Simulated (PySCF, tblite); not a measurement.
## bromide and 2 × methanol

A gas-phase complex of bromide and 2 × methanol; charge -1, singlet. The structure comes from a short search (6 tight-binding starts) and was relaxed by PBE0-D3(BJ)/def2-SVPD; another way of binding may lie lower. No frequency run checks that it is a minimum.

Parts: 1 = bromide ([Br-]), atoms 1, charge -1; 2 = methanol (CO), atoms 2–7; 3 = methanol (CO), atoms 8–13.

Coordinates in Å:
```
Br1    -2.088    0.405   -0.138
C2     -1.738    2.651    2.817
O3     -2.785    2.833    1.915
H4     -1.693    1.617    3.207
H5     -0.751    2.877    2.370
H6     -1.893    3.333    3.668
H7     -2.679    2.164    1.203
C8     -4.135   -0.419    2.909
O9     -4.300   -1.151    1.732
H10    -3.192   -0.671    3.434
H11    -4.137    0.670    2.732
H12    -4.971   -0.660    3.587
H13    -3.671   -0.793    1.071
```

Contacts between parts, classed by geometry: H7···Br1 2.289 Å (hydrogen bond, 167°); H13···Br1 2.324 Å (hydrogen bond, 167°).

Interaction energies are complex less parts, with the parts frozen as they stand in it; counterpoise-corrected, in kcal/mol (PySCF).

(1) Give the interaction energy at each level run.

(2) What holds them together? Decompose the wB97M-D3(BJ)/def2-SVPD energy: frozen parts, their antisymmetrised product, then relaxation.

(3) Are the pair energies additive?

The parts were also relaxed and run alone, at the levels used for the complex: shieldings by PBE0/aug-pcSseg-1; core levels by delta-SCF with SCAN, aug-pcX-2 on the ionised atom and aug-pcseg-1 elsewhere, spin-free X2C.

(4) How do these values change when the complex forms?

Answers

(1) 
```
                 level  interaction  superposition error removed
wB97M-D3(BJ)/def2-SVPD       -27.46                        -1.21
 PBE0-D3(BJ)/def2-SVPD       -29.12                        -1.21
```

(2) electrostatic -35.7, Pauli repulsion +26.4, orbital relaxation -16.3, dispersion correction -3.0 kcal/mol, which sum to the value before the counterpoise correction; the Pauli term holds the exchange-correlation of the frozen density too. Of the attraction, 65 % is electrostatic, 30 % is orbital relaxation, 6 % is dispersion correction.

(3) The pairs sum to -28.61 kcal/mol (1–2 -14.2, 1–3 -14.2, 2–3 -0.3); the rest of +1.15 is a many-body weakening.

(4) 
```json
{"property": "O3–H7 bond (Å)", "alone": "0.960", "in the complex": "0.983", "change": "+0.024"}
{"property": "shielding of H7 (ppm)", "alone": "31.80", "in the complex": "25.70", "change": "-6.10"}
{"property": "shielding of Br1 (ppm)", "alone": "3126.9", "in the complex": "3001.5", "change": "-125.4"}
{"property": "shielding of H13 (ppm)", "alone": "31.80", "in the complex": "26.35", "change": "-5.45"}
{"property": "shielding of O3 (ppm)", "alone": "325.1", "in the complex": "310.3", "change": "-14.9"}
{"property": "C2 1s core level (eV)", "alone": "292.49", "in the complex": "288.40", "change": "-4.08"}
{"property": "O3 1s core level (eV)", "alone": "539.02", "in the complex": "534.00", "change": "-5.02"}
{"property": "O9 1s core level (eV)", "alone": "539.02", "in the complex": "533.92", "change": "-5.10"}
```

Shieldings and excitations lack spin-orbit coupling, which matters at and next to atoms heavier than Zn.

Time and hardware: 5 timed runs behind this (inputs of 13 atoms) took 23 s to 2 min of wall time each (median 54 s), on one thread of Intel Xeon Platinum 8259CL. Among them: PBE0/aug-pcSseg-1 NMR shielding in PySCF, 54 s. The hosts were shared with other jobs.
